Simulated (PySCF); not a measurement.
PySCF input for isobutane (C4H10), SMILES CC(C)C, ωB97X/def2-TZVP. Coordinates come from a B3LYP-D3(BJ)/def2-SVP optimisation.

```python
import numpy as np
from pyscf import gto, scf, dft, lo
from pyscf.data import radii
from pyscf.prop.polarizability import rks as pol

mol = gto.M(
    atom='''
    C    -1.26371574   -0.72960662   -0.09516196
    C    -0.00000000   -0.00000000    0.37145074
    C     0.00000000    1.45921324   -0.09516196
    C     1.26371573   -0.72960662   -0.09516196
    H    -2.17586752   -0.22784103    0.26648025
    H    -1.31398671   -0.75863058   -1.19748564
    H    -1.28524988   -1.77043602    0.26648025
    H    -0.00000000   -0.00000000    1.47778631
    H    -0.89061763    1.99827706    0.26648025
    H     0.00000000    1.51726116   -1.19748564
    H     0.89061764    1.99827705    0.26648025
    H     2.17586752   -0.22784103    0.26648025
    H     1.28524988   -1.77043603    0.26648025
    H     1.31398671   -0.75863058   -1.19748564
    ''',
    basis='def2-TZVP',
    charge=0,
    spin=0,
    symmetry=True,
    max_memory=1600,
    verbose=4,
)
mf = dft.RKS(mol, xc='wb97x').density_fit(auxbasis='def2-universal-jkfit')
mf.grids.level = 3
mf.conv_tol = 1e-10
mf.max_cycle = 100
mf.kernel()
mf.analyze()

# [left out here: the lines that compute and print the populations, bond orders and multipoles]
```

Log of the run:

```
[...]
MO #123 (A' #72), energy= 2.74974684746602 occ= 0
MO #124 (A' #73), energy= 2.7710937531715 occ= 0
MO #125 (A" #52), energy= 2.77117511390373 occ= 0
MO #126 (A' #74), energy= 2.79199375867547 occ= 0
MO #127 (A' #75), energy= 2.90690316455029 occ= 0
MO #128 (A" #53), energy= 2.90698497971871 occ= 0
MO #129 (A' #76), energy= 2.91501810166342 occ= 0
MO #130 (A' #77), energy= 2.93099855014017 occ= 0
MO #131 (A' #78), energy= 2.99559616558416 occ= 0
MO #132 (A" #54), energy= 2.99563717642887 occ= 0
MO #133 (A' #79), energy= 3.15951746673133 occ= 0
MO #134 (A" #55), energy= 3.15952643680628 occ= 0
MO #135 (A" #56), energy= 3.17018467194752 occ= 0
MO #136 (A" #57), energy= 3.18265221350235 occ= 0
MO #137 (A' #80), energy= 3.18267109117766 occ= 0
MO #138 (A' #81), energy= 3.23916633881547 occ= 0
MO #139 (A' #82), energy= 3.30075971252294 occ= 0
MO #140 (A" #58), energy= 3.31008630174328 occ= 0
MO #141 (A' #83), energy= 3.31008707364669 occ= 0
MO #142 (A" #59), energy= 3.38607160274865 occ= 0
MO #143 (A' #84), energy= 3.38608328294056 occ= 0
MO #144 (A" #60), energy= 3.42673942221628 occ= 0
MO #145 (A" #61), energy= 3.45594100233444 occ= 0
MO #146 (A' #85), energy= 3.45595185654866 occ= 0
MO #147 (A" #62), energy= 3.46447561702413 occ= 0
MO #148 (A" #63), energy= 3.51638864465623 occ= 0
MO #149 (A' #86), energy= 3.51648042297515 occ= 0
MO #150 (A' #87), energy= 3.57524154271504 occ= 0
MO #151 (A' #88), energy= 3.63267739263975 occ= 0
MO #152 (A" #64), energy= 3.63272800425069 occ= 0
MO #153 (A" #65), energy= 3.68339342404603 occ= 0
MO #154 (A' #89), energy= 3.683408872977 occ= 0
MO #155 (A' #90), energy= 3.74314554166914 occ= 0
MO #156 (A' #91), energy= 3.76037042655588 occ= 0
MO #157 (A" #66), energy= 3.76039601675874 occ= 0
MO #158 (A" #67), energy= 3.77354895081232 occ= 0
MO #159 (A' #92), energy= 3.84556327762152 occ= 0
MO #160 (A" #68), energy= 4.03295198703894 occ= 0
MO #161 (A' #93), energy= 4.03298452475719 occ= 0
MO #162 (A' #94), energy= 4.07701884889086 occ= 0
MO #163 (A' #95), energy= 4.12080731699576 occ= 0
MO #164 (A" #69), energy= 4.12084208988377 occ= 0
MO #165 (A" #70), energy= 4.19557305746506 occ= 0
MO #166 (A' #96), energy= 4.21007226999279 occ= 0
MO #167 (A" #71), energy= 4.21013542595748 occ= 0
MO #168 (A' #97), energy= 4.41698495858163 occ= 0
MO #169 (A' #98), energy= 4.44965136652062 occ= 0
MO #170 (A" #72), energy= 4.44967672469213 occ= 0
MO #171 (A' #99), energy= 4.49235722005629 occ= 0
MO #172 (A' #100), energy= 4.50550068068919 occ= 0
MO #173 (A" #73), energy= 4.50550486549708 occ= 0
MO #174 (A' #101), energy= 4.63620731244811 occ= 0
MO #175 (A" #74), energy= 4.63622284085827 occ= 0
MO #176 (A' #102), energy= 4.75570800966128 occ= 0
MO #177 (A" #75), energy= 4.8697526809918 occ= 0
MO #178 (A' #103), energy= 4.96584432818524 occ= 0
MO #179 (A" #76), energy= 4.96586981789652 occ= 0
MO #180 (A' #104), energy= 4.9899300218678 occ= 0
MO #181 (A' #105), energy= 22.3685758274612 occ= 0
MO #182 (A' #106), energy= 22.3980207630421 occ= 0
MO #183 (A" #77), energy= 22.3980216466893 occ= 0
MO #184 (A' #107), energy= 22.621892573779 occ= 0
 ** Mulliken pop on meta-lowdin orthogonal AOs  **
 ** Mulliken pop  **
pop of  0 C 1s            1.99991
pop of  0 C 2s            1.02701
pop of  0 C 3s            0.00175
pop of  0 C 4s            0.00058
pop of  0 C 5s            0.00001
pop of  0 C 2px           1.06510
pop of  0 C 2py           1.10353
pop of  0 C 2pz           1.11288
pop of  0 C 3px           0.00220
pop of  0 C 3py           0.00183
pop of  0 C 3pz           0.00171
pop of  0 C 4px           0.00026
pop of  0 C 4py           0.00019
pop of  0 C 4pz           0.00017
pop of  0 C 3dxy          0.00101
pop of  0 C 3dyz          0.00050
pop of  0 C 3dz^2         0.00141
pop of  0 C 3dxz          0.00043
pop of  0 C 3dx2-y2       0.00090
pop of  0 C 4dxy          0.00015
pop of  0 C 4dyz          0.00008
pop of  0 C 4dz^2         0.00023
pop of  0 C 4dxz          0.00013
pop of  0 C 4dx2-y2       0.00030
pop of  0 C 4f-3          0.00074
pop of  0 C 4f-2          0.00002
pop of  0 C 4f-1          0.00001
pop of  0 C 4f+0          0.00099
pop of  0 C 4f+1          0.00002
pop of  0 C 4f+2          0.00003
pop of  0 C 4f+3          0.00001
pop of  1 C 1s            1.99992
pop of  1 C 2s            0.97104
pop of  1 C 3s            0.00174
pop of  1 C 4s            0.00018
pop of  1 C 5s            0.00002
pop of  1 C 2px           0.98812
pop of  1 C 2py           0.98814
pop of  1 C 2pz           1.07142
pop of  1 C 3px           0.00182
pop of  1 C 3py           0.00182
pop of  1 C 3pz           0.00180
pop of  1 C 4px           0.00009
pop of  1 C 4py           0.00009
pop of  1 C 4pz           0.00024
pop of  1 C 3dxy          0.00083
pop of  1 C 3dyz          0.00055
pop of  1 C 3dz^2         0.00144
pop of  1 C 3dxz          0.00055
pop of  1 C 3dx2-y2       0.00083
pop of  1 C 4dxy          0.00029
pop of  1 C 4dyz          0.00013
pop of  1 C 4dz^2         0.00030
pop of  1 C 4dxz          0.00013
pop of  1 C 4dx2-y2       0.00029
pop of  1 C 4f-3          0.00056
pop of  1 C 4f-2          0.00005
pop of  1 C 4f-1          0.00002
pop of  1 C 4f+0          0.00084
pop of  1 C 4f+1          0.00002
pop of  1 C 4f+2          0.00005
pop of  1 C 4f+3          0.00001
pop of  2 C 1s            1.99991
pop of  2 C 2s            1.02700
pop of  2 C 3s            0.00175
pop of  2 C 4s            0.00058
pop of  2 C 5s            0.00001
pop of  2 C 2px           1.12271
pop of  2 C 2py           1.04588
pop of  2 C 2pz           1.11288
pop of  2 C 3px           0.00164
pop of  2 C 3py           0.00239
pop of  2 C 3pz           0.00171
pop of  2 C 4px           0.00016
pop of  2 C 4py           0.00029
pop of  2 C 4pz           0.00017
pop of  2 C 3dxy          0.00085
pop of  2 C 3dyz          0.00039
pop of  2 C 3dz^2         0.00141
pop of  2 C 3dxz          0.00053
pop of  2 C 3dx2-y2       0.00107
pop of  2 C 4dxy          0.00038
pop of  2 C 4dyz          0.00015
pop of  2 C 4dz^2         0.00023
pop of  2 C 4dxz          0.00005
pop of  2 C 4dx2-y2       0.00007
pop of  2 C 4f-3          0.00074
pop of  2 C 4f-2          0.00004
pop of  2 C 4f-1          0.00002
pop of  2 C 4f+0          0.00099
pop of  2 C 4f+1          0.00001
pop of  2 C 4f+2          0.00002
pop of  2 C 4f+3          0.00001
pop of  3 C 1s            1.99991
pop of  3 C 2s            1.02701
pop of  3 C 3s            0.00175
pop of  3 C 4s            0.00058
pop of  3 C 5s            0.00001
pop of  3 C 2px           1.06510
pop of  3 C 2py           1.10353
pop of  3 C 2pz           1.11288
pop of  3 C 3px           0.00220
pop of  3 C 3py           0.00183
pop of  3 C 3pz           0.00171
pop of  3 C 4px           0.00026
pop of  3 C 4py           0.00019
pop of  3 C 4pz           0.00017
pop of  3 C 3dxy          0.00101
pop of  3 C 3dyz          0.00050
pop of  3 C 3dz^2         0.00141
pop of  3 C 3dxz          0.00043
pop of  3 C 3dx2-y2       0.00090
pop of  3 C 4dxy          0.00015
pop of  3 C 4dyz          0.00008
pop of  3 C 4dz^2         0.00023
pop of  3 C 4dxz          0.00013
pop of  3 C 4dx2-y2       0.00030
pop of  3 C 4f-3          0.00074
pop of  3 C 4f-2          0.00002
pop of  3 C 4f-1          0.00001
pop of  3 C 4f+0          0.00099
pop of  3 C 4f+1          0.00002
pop of  3 C 4f+2          0.00003
pop of  3 C 4f+3          0.00001
pop of  4 H 1s            0.89066
pop of  4 H 2s            0.00327
pop of  4 H 3s            0.00200
pop of  4 H 2px           0.00059
pop of  4 H 2py           0.00016
pop of  4 H 2pz           0.00010
pop of  5 H 1s            0.89521
pop of  5 H 2s            0.00307
pop of  5 H 3s            0.00201
pop of  5 H 2px           0.00003
pop of  5 H 2py           0.00003
pop of  5 H 2pz           0.00081
pop of  6 H 1s            0.89063
pop of  6 H 2s            0.00327
pop of  6 H 3s            0.00200
pop of  6 H 2px           0.00003
pop of  6 H 2py           0.00072
pop of  6 H 2pz           0.00011
pop of  7 H 1s            0.90372
pop of  7 H 2s            0.00356
pop of  7 H 3s            0.00203
pop of  7 H 2px           0.00006
pop of  7 H 2py           0.00006
pop of  7 H 2pz           0.00085
pop of  8 H 1s            0.89066
pop of  8 H 2s            0.00327
pop of  8 H 3s            0.00200
pop of  8 H 2px           0.00051
pop of  8 H 2py           0.00025
pop of  8 H 2pz           0.00011
pop of  9 H 1s            0.89521
pop of  9 H 2s            0.00307
pop of  9 H 3s            0.00201
pop of  9 H 2px           0.00003
pop of  9 H 2py           0.00003
pop of  9 H 2pz           0.00081
pop of  10 H 1s           0.89066
pop of  10 H 2s           0.00327
pop of  10 H 3s           0.00200
pop of  10 H 2px          0.00051
pop of  10 H 2py          0.00025
pop of  10 H 2pz          0.00011
pop of  11 H 1s           0.89066
pop of  11 H 2s           0.00327
pop of  11 H 3s           0.00200
pop of  11 H 2px          0.00059
pop of  11 H 2py          0.00016
pop of  11 H 2pz          0.00010
pop of  12 H 1s           0.89063
pop of  12 H 2s           0.00327
pop of  12 H 3s           0.00200
pop of  12 H 2px          0.00003
pop of  12 H 2py          0.00072
pop of  12 H 2pz          0.00011
pop of  13 H 1s           0.89521
pop of  13 H 2s           0.00307
pop of  13 H 3s           0.00201
pop of  13 H 2px          0.00003
pop of  13 H 2py          0.00003
pop of  13 H 2pz          0.00081
 [note: PySCF takes these on meta-Lowdin orbitals]
 ** Mulliken atomic charges  **
charge of    0C =     -0.32409
charge of    1C =     -0.03332
charge of    2C =     -0.32405
charge of    3C =     -0.32409
charge of    4H =      0.10321
charge of    5H =      0.09884
charge of    6H =      0.10323
charge of    7H =      0.08971
charge of    8H =      0.10321
charge of    9H =      0.09884
charge of   10H =      0.10321
charge of   11H =      0.10321
charge of   12H =      0.10323
charge of   13H =      0.09884
Dipole moment(X, Y, Z, Debye):  0.00000, -0.00016,  0.14166
Mulliken charges [-0.348  -0.0245 -0.3482 -0.348   0.1139  0.105   0.1139  0.0702  0.1139
  0.105   0.1139  0.1139  0.1139  0.105 ] spin [0. 0. 0. 0. 0. 0. 0. 0. 0. 0. 0. 0. 0. 0.]
lowdin charges [-0.2929 -0.3449 -0.2929 -0.2929  0.1197  0.1199  0.1197  0.1456  0.1197
  0.1199  0.1197  0.1197  0.1197  0.1199] spin [0. 0. 0. 0. 0. 0. 0. 0. 0. 0. 0. 0. 0. 0.]
meta_lowdin charges [-0.3241 -0.0333 -0.324  -0.3241  0.1032  0.0988  0.1032  0.0897  0.1032
  0.0988  0.1032  0.1032  0.1032  0.0988] spin [0. 0. 0. 0. 0. 0. 0. 0. 0. 0. 0. 0. 0. 0.]
IAO charges [-0.4039 -0.0754 -0.4038 -0.4039  0.1314  0.1264  0.1314  0.1192  0.1314
  0.1264  0.1314  0.1314  0.1314  0.1264] spin [0. 0. 0. 0. 0. 0. 0. 0. 0. 0. 0. 0. 0. 0.]
bond order C1-C2: Mayer 0.974, Wiberg (Lowdin) 1.227
bond order C1-C3: Mayer -0.011, Wiberg (Lowdin) 0.147
bond order C2-C3: Mayer 0.975, Wiberg (Lowdin) 1.227
bond order C1-C4: Mayer -0.011, Wiberg (Lowdin) 0.147
bond order C2-C4: Mayer 0.974, Wiberg (Lowdin) 1.227
bond order C3-C4: Mayer -0.011, Wiberg (Lowdin) 0.147
bond order C1-H5: Mayer 0.981, Wiberg (Lowdin) 0.905
bond order C1-H6: Mayer 0.973, Wiberg (Lowdin) 0.902
bond order C1-H7: Mayer 0.981, Wiberg (Lowdin) 0.905
bond order C2-H8: Mayer 0.974, Wiberg (Lowdin) 0.800
bond order C3-H9: Mayer 0.981, Wiberg (Lowdin) 0.905
bond order C3-H10: Mayer 0.973, Wiberg (Lowdin) 0.902
bond order C3-H11: Mayer 0.981, Wiberg (Lowdin) 0.905
bond order C4-H12: Mayer 0.981, Wiberg (Lowdin) 0.905
bond order C4-H13: Mayer 0.981, Wiberg (Lowdin) 0.905
bond order C4-H14: Mayer 0.973, Wiberg (Lowdin) 0.902
dipole / D [ 0.     -0.0002  0.1417] traceless quadrupole (Buckingham) / D A [[-2.836e-01 -0.000e+00  0.000e+00]
 [-0.000e+00 -2.829e-01 -3.000e-04]
 [ 0.000e+00 -3.000e-04  5.665e-01]]
ESP charges [-0.706   0.7235 -0.6878 -0.706   0.1566  0.1685  0.1573 -0.0574  0.1524
  0.1642  0.1524  0.1566  0.1573  0.1685]
Isotropic polarizability 51.4026723185
Polarizability anisotropy 5.51626457885
```

The run converged.

Cost: about 110 core-seconds (a rough figure).
